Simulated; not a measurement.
A nudged elastic band was laid between two geometries of CH5B + FH (9 atoms, charge 0, multiplicity 1).

These are results of RKS PBE-D4/def2-mTZVP, not measurements.

```
movable images  : 5
climbing image  : yes
spring          : 5.0 eV/Å²
optimiser       : quadratic models (default)
start path      : through a guess of the saddle point
force threshold : 0.05 eV/Å
iteration limit : 60
end points      : relaxed
```

First end point:

```xyz
9
Properties=species:S:1:pos:R:3
B 0.021 0.087 0.282
C 0.040 0.238 1.845
H -0.894 -0.031 2.366
H 0.897 -0.231 2.355
H 0.159 1.326 2.029
H 1.055 0.047 -0.329
H -0.999 0.272 -0.327
F -0.244 -2.143 0.304
H -0.391 -2.182 1.235
```

Last end point:

```xyz
9
Properties=species:S:1:pos:R:3
B -0.045 -0.436 -0.785
C -0.032 -0.133 2.582
H -0.911 0.130 3.182
H 0.860 -0.146 3.220
H 0.103 0.619 1.793
H 1.072 0.011 -0.792
H -1.048 0.227 -0.792
F -0.180 -1.762 -0.789
H -0.177 -1.127 2.141
```

What changes between the two ends?

Bonds broken: B1–C2, F8–H9. Bonds formed: B1–F8, C2–H9. CH5B + FH becomes BFH2 + CH4.

Give the energies along the band, and the barrier.

It converged. The highest image is number 2 of 0 to 6, 11.0 kcal/mol above the first end and 46.1 kcal/mol above the last; the last end lies 35.1 kcal/mol below the first. A vibrational analysis at the climbing image gives one clearly imaginary mode, 1000i cm⁻¹: a first-order saddle point. The orbitals stay closed-shell, which can raise the energy where a bond breaks towards radicals; this wasn't checked here.

```
image  path coordinate (Å)  energy (kcal/mol)  B1–C2 (Å)  F8–H9 (Å)  B1–F8 (Å)
    0                 0.00                0.0       1.57       0.94       2.25
    1                 0.59                2.4       1.59       0.96       2.02
    2                 1.18               11.0       1.71       1.15       1.68
    3                 1.83              -16.6       2.12       1.70       1.41
    4                 2.47              -31.5       2.62       2.17       1.35
    5                 3.12              -34.7       3.03       2.60       1.34
    6                 3.76              -35.1       3.38       3.00       1.33
```

What is the geometry of the highest image?


```xyz
9
Properties=species:S:1:pos:R:3:forces:R:3
B -0.026 -0.219 0.202 0.01 0.00 0.00
C -0.024 -0.025 1.902 0.01 0.00 -0.01
H -0.969 -0.107 2.455 0.00 0.00 0.00
H 0.815 -0.381 2.519 0.00 0.00 0.00
H 0.160 1.057 1.778 -0.01 0.00 0.00
H 1.052 -0.004 -0.272 0.00 0.00 0.00
H -1.022 0.234 -0.284 0.00 0.00 0.00
F -0.209 -1.884 0.239 0.00 0.00 0.00
H -0.134 -1.289 1.221 -0.01 0.01 0.00
```

What are the harmonic wavenumbers there?

1000i, 160, 479, 547, 611, 697, 753, 860, 882, 1044, 1113, 1170, 1301, 1442, 1450, 1917, 2542, 2633, 2964, 3019, 3060 cm⁻¹.

The run took 2.7 min on 1 thread of Arm Neoverse V1, on a shared host, peak memory 0.14 GiB.
